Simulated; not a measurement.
SrCl₂ (fluorite, Fm-3m), DFT-PBE with PAW potentials, all energies at zero smearing, with the estimated change up to a 700 eV cutoff added, with one set of potentials and settings (totals compare only within such a set). Cell of 3 atoms (1 Sr, 2 Cl): -5710.732 eV.

```tsv
element	reference phase	E (eV/atom)
Sr	C2/m, 3 atoms in the cell	-3544.2201
Cl	Cmce, 4 atoms in the cell	-1079.4982
```

Formation energy per atom, worked out: (-5710.732 − 1×(-3544.2201) − 2×(-1079.4982))/3 = -2.505 eV/atom (-242 kJ per mol of atoms), at 0 K, without zero-point energy or fitted corrections.

Measured, for comparison: ΔH_f (eV/atom) -2.86 [room temperature; 298 K; as given in McBride, Gordon, Reno, NASA TM-4513 (1993)] against -2.51. The calculation is for a static lattice.

Symmetry was held in the PBE relaxation; phonons on a q-mesh show no instability. The references are the lowest solids computed at this level, not always the standard phases (solids in place of the gases).

Potentials: the later of the program's two PAW sets.
